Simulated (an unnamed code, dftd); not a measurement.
Species: CHO2, charge 0, doublet. CHO2 (SMILES [O]C=O, doublet).
B3LYP-D3(BJ)/def2-TZVP minimum from the unnamed code:
```
C
O 1 1.2209
O 1 1.2209 2 144.74
H 1 1.1636 2 107.63 3 180.00
```
Charge 0, spin multiplicity 2.

Quantity: enthalpy of formation at 298 K (by atomisation, with harmonic B3LYP-D3(BJ) thermal terms and the atoms' measured values of the G2/97 table; no spin-orbit terms), in kcal/mol. Open shells are spin-unrestricted; no spin-orbit coupling. Correlated methods leave the cores frozen. No relativity. CBS(X,Y): correlation extrapolated as X^-3, Hartree-Fock from the larger set. A bracket is a step between two methods taken in the basis named. Double hybrids freeze cores in their MP2 part. For partners of very few electrons the exact lower level stands in for a higher one. The UHF reference of CHO2 ([O]C=O, doublet) is spin-contaminated (<S^2> up to 0.04 over the pure value in the sets run). The determinant of CHO2 ([O]C=O, doublet) is a saddle point of the SCF energy; a lower one exists, which strains HF and MP2.

| level | program | enthalpy of formation at 298 K (kcal/mol) | difference against the last row |
|---|---|---|---|
| HF/aug-cc-pVQZ | unnamed code | 134.2 | 164.8 |
| PBE-D3(BJ)/def2-TZVPD | unnamed code + dftd3 | -67.0 | -36.4 |
| PBE-D4/def2-TZVPD | unnamed code + dftd4 | -67.0 | -36.4 |
| PBE/def2-TZVPD | unnamed code | -66.2 | -35.6 |
| B3LYP/def2-TZVPD | unnamed code | -34.3 | -3.7 |
| wB97M-V/def2-TZVPD | unnamed code | -31.7 | -1.1 |
| B2GP-PLYP-D4/def2-TZVPD | unnamed code + dftd4 | -20.6 | 10.0 |
| MP2/aug-cc-pVDZ | unnamed code | -20.4 | 10.2 |
| MP2/aug-cc-pVTZ | unnamed code | -40.0 | -9.4 |
| CCSD(T)/cc-pVDZ | unnamed code | 6.5 | 37.1 |
| CCSD(T)/aug-cc-pVQZ | unnamed code | -25.3 | 5.3 |
| CCSDT(Q)/aug-cc-pVDZ | unnamed code | 0.0 | 30.6 |
| CCSDT(Q)/cc-pVDZ | unnamed code | 4.4 | 35.0 |
| CCSD(T)/CBS(cc-pVTZ,cc-pVQZ) + [CCSDT(Q) - CCSD(T)]/cc-pVDZ | unnamed code | -31.2 | -0.6 |
| CCSD(T)/CBS(cc-pVTZ,cc-pVQZ) + [CCSDT(Q) - CCSD(T)]/cc-pVTZ | unnamed code | -30.6 | 0.0 |
